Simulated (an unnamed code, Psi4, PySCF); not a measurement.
Molecule: chloromethane, CH$_{3}$Cl (charge 0, singlet). SMILES: CCl
Geometry: optimised at B3LYP-D3(BJ)/def2-TZVP (unnamed code).

B3LYP/6-311+G** beside other levels, property by property. Terms: UHF or UKS for open shells; 6-311+G** with 5d, 6d on Na to Ar in the unnamed code; each state is the SCF solution reached for its charge and spin; no dispersion term unless named; non-relativistic; spin-orbit terms left out; six Cartesian d functions in 6-31G* and its kin unless marked 5d; atomisation electronic, to ground-state atoms; frozen cores in correlated levels. Basis-set limits of correlation are two-point, X^-3; Hartree-Fock from the larger set. The bracket is a focal-point correction in the basis named. Ab initio and DFT rows: single points at B3LYP-D3(BJ) geometries (unnamed code), with unscaled harmonic terms from B3LYP/6-31G* at its own minima, enthalpies of formation by atomisation with measured atoms. Levels can end on unlike triplets.

Measured values: Active Thermochemical Tables 1.112 (ions: stationary electron), as tabulated in the package chemicals; CCCBDB table in ASE; NIST CCCBDB, as tabulated in the package chemicals; they hold spin-orbit and core effects, anharmonicity. Coupled cluster (unnamed code) is a level with limits of its own, used here on species with T1 under 0.025 (0.045 for open shells) and stable references: (a) RI-MP2/CBS(aug-cc-pV(T+d)Z,aug-cc-pV(Q+d)Z)+[CCSD(T)-MP2]/aug-cc-pV(T+d)Z; (b) CCSD(T)/CBS(def2-TZVPPD,def2-QZVPPD).

| property | B3LYP/6-311+G** (unnamed code) | PBE/6-31G* (unnamed code) | M06-2X/6-31G* (5d) (PySCF) | wB97X-D/6-31G* (Psi4) | to compare with |
|---|---|---|---|---|---|
| size of the dipole moment (D) | 2.08 | 2.03 | 2.10 | 2.13 | 1.87 measured |
| vertical triplet-singlet gap, E(triplet) - E(singlet) (eV) | 6.60 | 6.73 | 7.11 | 7.04 | 6.76 coupled cluster (a) |
| enthalpy of formation at 298 K (kcal/mol) | -14.2 | -25.0 | -18.8 | -18.8 | -19.7 measured |
| C-Cl bond dissociation enthalpy at 298 K, to [CH3] (CH3) + Cl atom (kcal/mol) | 77.6 | 87.5 | 85.6 | 84.4 | 83.8 measured |
| atomisation energy (kcal/mol) | 389.7 | 400.5 | 394.3 | 394.3 | 394.9 coupled cluster (b) |
| vertical ionisation energy to the doublet (eV) | 11.34 | 11.10 | 11.44 | 11.35 | 11.29 measured |

As the rows show:
- size of the dipole moment: B3LYP/6-311+G** lies 0.21 D above the measured value.
- vertical triplet-singlet gap, E(triplet) - E(singlet): B3LYP/6-311+G** lies 0.16 eV below coupled cluster.
- enthalpy of formation at 298 K: B3LYP/6-311+G** lies 5.5 kcal/mol above the measured value.
- C-Cl bond dissociation enthalpy at 298 K, to [CH3] (CH3) + Cl atom: B3LYP/6-311+G** lies 6.2 kcal/mol below the measured value.
- atomisation energy: B3LYP/6-311+G** lies 5.2 kcal/mol below coupled cluster.
- vertical ionisation energy to the doublet: B3LYP/6-311+G** lies 0.05 eV above the measured value.

The properties are those with a value to compare with, at most eight drawn at random. No case is left out for the size of its miss. Left out are saddle points of the reference geometry, anions that the best level run finds unbound, excited spin states, species near biochemistry, cases with under five habitual levels, runs that failed or whose electronic state is in doubt, and table entries that another table contradicts.
